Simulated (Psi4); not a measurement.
# HSE06/def2-SVP run of C3H8O2 (2-methoxyethanol)

What is the energy change on altering one bond length of C3H8O2 (2-methoxyethanol) at HSE06/def2-SVP? 

The calculation is run with Psi4 1.11.

### Step 1. The molecule

C3H8O2 has 13 atoms, charge 0, and is taken as a singlet. SMILES: `COCCO`. The coordinates come from a PBE0-D4/def2-TZVP relaxation. This is a higher conformer, about 14 kJ/mol above the lowest found by a separate search.

Bond lengths: C1–O2 1.400 Å, O2–C3 1.400 Å, C3–C4 1.514 Å, C4–O5 1.410 Å, C1–H6 1.090 Å, C1–H7 1.099 Å, C1–H8 1.099 Å, C3–H9 1.104 Å, C3–H10 1.100 Å, C4–H11 1.097 Å, C4–H12 1.092 Å, O5–H13 0.960 Å. Some angles: C1–O2–C3 112.6°, O2–C3–C4 108.4°, C3–C4–O5 111.7°, O2–C1–H6 107.6°, O2–C1–H7 111.5°, O2–C1–H8 111.5°, O2–C3–H9 110.5°, O2–C3–H10 111.2°, C4–C3–H9 109.9°, C4–C3–H10 109.6°.

### Step 2. Energy and forces at HSE06/def2-SVP

Contents of calc.py:

```python
import psi4

psi4.set_memory('1600 MB')
psi4.set_num_threads(1)
psi4.set_output_file('output.dat', False)

mol = psi4.geometry("""
0 1
C      2.83496713     2.11951682     1.83454612
O      0.30670255     1.60267673     1.25099869
C      0.04535343    -0.39438584    -0.46430571
C     -2.73991391    -0.76326038    -1.00665711
O     -3.15244112    -2.73953596    -2.74482720
H      2.85953357     3.68742259     3.17058249
H      3.76527930     0.47923455     2.70533192
H      3.91230000     2.65846671     0.14324124
H      0.85283340    -2.14748477     0.32843440
H      1.05597896     0.00264562    -2.23781368
H     -3.75412992    -1.07185266     0.77573257
H     -3.50487504     0.94807560    -1.86761633
H     -2.69815096    -4.30838659    -1.95340990
units au
symmetry c1
no_reorient
no_com
""")

psi4.set_options({
    'basis': 'def2-SVP',
    'puream': True,
    'e_convergence': 1e-09,
    'd_convergence': 1e-08,
    'scf_type': 'pk',
    'dft_radial_points': 99,
    'dft_spherical_points': 590,
})

e_tot, wfn = psi4.gradient("hse06", return_wfn=True)
psi4.oeprop(wfn, "MULLIKEN_CHARGES", "QUADRUPOLE", "WIBERG_LOWDIN_INDICES", title="HSE06")
print('gradient / Eh bohr^-1')
print(e_tot.np.round(6))
print(f'energy = {wfn.energy():.10f} Eh')
```

The run is started by

```bash
$ python calc.py
```

output.dat:

```text
[...]
  Running in c1 symmetry.
[...]
  Nuclear repulsion =  189.566255744903600
[...]
  Multiplicity = 1
[...]
  Nalpha       = 21
  Nbeta        = 21
[...]
    Number of basis functions: 110
[...]
   @RKS iter   1:  -268.77738354160869   -2.32502e-01   6.90171e-03 DIIS/ADIIS
[...]
   @RKS iter  11:  -269.06661380410719   -5.17844e-11   4.73485e-09 DIIS
[...]
    Orbital Energies [Eh]
    ---------------------
    Doubly Occupied:
       1A    -19.198792     2A    -19.190062     3A    -10.261068
       4A    -10.259776     5A    -10.256628     6A     -1.045136
       7A     -1.018893     8A     -0.754979     9A     -0.666872
      10A     -0.611849    11A     -0.517980    12A     -0.493786
      13A     -0.480982    14A     -0.452904    15A     -0.426015
      16A     -0.396054    17A     -0.376981    18A     -0.326362
      19A     -0.317798    20A     -0.269800    21A     -0.257619
[...]
  @RKS Final Energy:  -269.06661380410719
   => Energetics <=
    Nuclear Repulsion Energy =            189.5662557449036001
    One-Electron Energy =                -741.8478071214497049
    Two-Electron Energy =                 311.3301311997212792
    DFT Exchange-Correlation Energy =     -28.1151936272824159
    Empirical Dispersion Energy =           0.0000000000000000
    VV10 Nonlocal Energy =                  0.0000000000000000
    Total Energy =                       -269.0666138041071918
[...]
  -Total Gradient:
     Atom            X                  Y                   Z
    ------   -----------------  -----------------  -----------------
       1        0.010958420526     0.001485509782     0.001833394417
       2       -0.004322474880     0.001908396803     0.001381727773
       3        0.005076247040    -0.007914359046    -0.006114668527
       4       -0.002443859712     0.010928279023     0.007386657409
       5       -0.000168249964    -0.004892954686    -0.000205649906
       6       -0.000911009980    -0.004518503566    -0.003893153382
       7       -0.003470519824     0.004040025701    -0.002486689450
       8       -0.003809451036    -0.001573517158     0.004176485860
       9       -0.001991355766     0.005071067868    -0.001228924881
      10       -0.002484048867     0.000007239670     0.005156532924
      11        0.002432443494    -0.000531328499    -0.005713043394
      12        0.001796330537    -0.005477726805     0.001363930102
[...]
 Multipole Moments:
 ------------------------------------------------------------------------------------
     Multipole            Electronic (a.u.)      Nuclear  (a.u.)        Total (a.u.)
 ------------------------------------------------------------------------------------
 L = 1.  Multiply by 2.5417464519 to convert [e a0] to [Debye]
 Dipole X            :         20.0544596          -19.4346994            0.6197603
 Dipole Y            :          2.7538126           -3.0755292           -0.3217166
 Dipole Z            :          9.1082289           -8.7046456            0.4035833
 Magnitude           :                                                    0.8065258
 L = 2.  Multiply by 1.3450342976 to convert [e a0^2] to [Debye ang]
 Quadrupole XX       :       -270.2854187          246.6933817          -23.5920370
 Quadrupole XY       :       -153.9865403          154.7615077            0.7749675
[...]
  Mulliken Charges: (a.u.)
   Center  Symbol    Alpha    Beta     Spin     Total
       1     C     2.93355  2.93355  0.00000  0.13290
       2     O     4.20649  4.20649  0.00000 -0.41297
       3     C     2.93729  2.93729  0.00000  0.12543
       4     C     2.92159  2.92159  0.00000  0.15681
       5     O     4.17096  4.17096  0.00000 -0.34192
       6     H     0.47602  0.47602  0.00000  0.04796
       7     H     0.49078  0.49078  0.00000  0.01843
       8     H     0.48942  0.48942  0.00000  0.02117
       9     H     0.50163  0.50163  0.00000 -0.00326
      10     H     0.48980  0.48980  0.00000  0.02040
      11     H     0.48640  0.48640  0.00000  0.02720
[...]
```

On the terminal:

```text
gradient / Eh bohr^-1
[[ 1.0958e-02  1.4860e-03  1.8330e-03]
 [-4.3220e-03  1.9080e-03  1.3820e-03]
 [ 5.0760e-03 -7.9140e-03 -6.1150e-03]
 [-2.4440e-03  1.0928e-02  7.3870e-03]
 [-1.6800e-04 -4.8930e-03 -2.0600e-04]
 [-9.1100e-04 -4.5190e-03 -3.8930e-03]
 [-3.4710e-03  4.0400e-03 -2.4870e-03]
 [-3.8090e-03 -1.5740e-03  4.1760e-03]
 [-1.9910e-03  5.0710e-03 -1.2290e-03]
 [-2.4840e-03  7.0000e-06  5.1570e-03]
 [ 2.4320e-03 -5.3100e-04 -5.7130e-03]
 [ 1.7960e-03 -5.4780e-03  1.3640e-03]
 [-6.4700e-04  1.4530e-03 -1.6480e-03]]
energy = -269.0666138041 Eh
```

Run time: 75 s. Hardware: 1 thread of Intel Xeon Platinum 8488C (Sapphire Rapids), shared host; peak memory 0.71 GiB.

### Step 3. The distorted shape at the same level

Contents of c3h8o2.dat:

```
memory 1.6 GB

molecule system {
  0 1
  C
  O 1 R2
  C 2 R3 1 A3
  C 3 R4 2 A4 1 D4
  O 4 R5 3 A5 2 D5
  H 1 R6 2 A6 3 D6
  H 1 R7 6 A7 2 D7
  H 1 R8 6 A8 7 D8
  H 3 R9 4 A9 5 D9
  H 3 R10 9 A10 4 D10
  H 4 R11 5 A11 3 D11
  H 4 R12 11 A12 5 D12
  H 5 R13 4 A13 12 D13

  R2 = 1.400049
  R3 = 2.0999
  A3 = 112.63622
  R4 = 1.514217
  A4 = 108.44313
  D4 = -178.87263
  R5 = 1.409746
  A5 = 111.71707
  D5 = 179.50592
  R6 = 1.090147
  A6 = 107.64501
  D6 = 179.9909
  R7 = 1.099145
  A7 = 108.89326
  D7 = -120.99985
  R8 = 1.098808
  A8 = 108.93615
  D8 = -117.92776
  R9 = 1.104171
  A9 = 109.90029
  D9 = -59.64783
  R10 = 1.100425
  A10 = 107.23892
  D10 = -119.11047
  R11 = 1.097424
  A11 = 112.00258
  D11 = -123.14396
  R12 = 1.091579
  A12 = 107.50637
  D12 = 116.77974
  R13 = 0.960426
  A13 = 108.54083
  D13 = -172.64771
  symmetry c1
  no_reorient
  no_com
}

set {
  basis def2-SVP
  puream true
  e_convergence 1e-09
  d_convergence 1e-08
  scf_type pk
  dft_radial_points 99
  dft_spherical_points 590
}

gradient('hse06')
```

The run is started by

```bash
$ psi4 -i c3h8o2.dat -o c3h8o2.out -n 1
```

c3h8o2.out, cut to the lines that bear on the results:

```text
[...]
  Running in c1 symmetry.
[...]
  Nuclear repulsion =  173.488843951709043
[...]
  Multiplicity = 1
[...]
  Nalpha       = 21
  Nbeta        = 21
[...]
    Number of basis functions: 110
[...]
   @RKS iter   1:  -268.68276105950787   -6.81247e-01   6.79322e-03 ADIIS/DIIS
[...]
   @RKS iter  12:  -268.96216772313448   -4.37694e-12   4.58811e-09 DIIS
[...]
    Orbital Energies [Eh]
    ---------------------
    Doubly Occupied:
       1A    -19.212428     2A    -19.188715     3A    -10.292997
       4A    -10.275026     5A    -10.243130     6A     -1.040119
       7A     -0.948624     8A     -0.756902     9A     -0.636347
      10A     -0.625827    11A     -0.524050    12A     -0.469395
      13A     -0.440914    14A     -0.420883    15A     -0.419346
      16A     -0.399729    17A     -0.386539    18A     -0.338795
      19A     -0.295618    20A     -0.266041    21A     -0.235288
[...]
  @RKS Final Energy:  -268.96216772313448
   => Energetics <=
    Nuclear Repulsion Energy =            173.4888439517090433
    One-Electron Energy =                -709.9060814048805241
    Two-Electron Energy =                 295.4263810100857199
    DFT Exchange-Correlation Energy =     -27.9713112800486563
    Empirical Dispersion Energy =           0.0000000000000000
    VV10 Nonlocal Energy =                  0.0000000000000000
    Total Energy =                       -268.9621677231344847
[...]
 Multipole Moments:
[...]
  -Total Gradient:
     Atom            X                  Y                   Z
    ------   -----------------  -----------------  -----------------
       1       -0.000138518518     0.024115732690    -0.025972223813
       2       -0.000197375584     0.059926084799    -0.025581468411
       3       -0.000214631759    -0.024390742557     0.009286712026
       4       -0.001139565548    -0.013538734470     0.003771556438
       5        0.003730625115    -0.002644418833     0.009073817580
       6        0.000033794873    -0.010390759214     0.001068376086
       7       -0.004522751705    -0.000160997024     0.007070072082
       8        0.004618080319    -0.000109448417     0.007021549784
       9       -0.003789931946    -0.014695895759     0.009276245931
      10        0.004605249130    -0.013254179296     0.009360300058
      11       -0.003315127364    -0.003222241229    -0.002300142232
      12        0.003771249458    -0.002930237229    -0.002143478229
[...]
```

Wall time 77 s (1 thread of Intel Xeon Platinum 8488C (Sapphire Rapids), shared host); peak memory 0.71 GiB.

### Step 4. What came out

Level: HSE06/def2-SVP.

| quantity | value |
| --- | --- |
| first shape: total energy | -269.06661 Eh |
| first shape: dipole moment | 2.05 D |
| first shape: HOMO energy | -7.01 eV |
| first shape: LUMO energy | 1.29 eV |
| first shape: HOMO–LUMO gap | 8.30 eV |
| first shape: largest force on an atom | 0.690 eV/Å |
| distorted shape: total energy | -268.96217 Eh |
| distorted shape: dipole moment | 2.32 D |
| distorted shape: HOMO energy | -6.40 eV |
| distorted shape: LUMO energy | -2.36 eV |
| distorted shape: HOMO–LUMO gap | 4.04 eV |
| distorted shape: largest force on an atom | 3.351 eV/Å |
| energy change with the O2–C3 bond stretched from 1.400 to 2.100 Å | 2.842 eV |

In words: With the O2–C3 bond stretched from 1.400 to 2.100 Å the energy rises by 2.84 eV (66 kcal/mol). The first shape isn't relaxed at this level, so the change isn't measured from a minimum. The largest force (first shape) is 0.69 eV/Å: the shape isn't a stationary point for this species at this level.
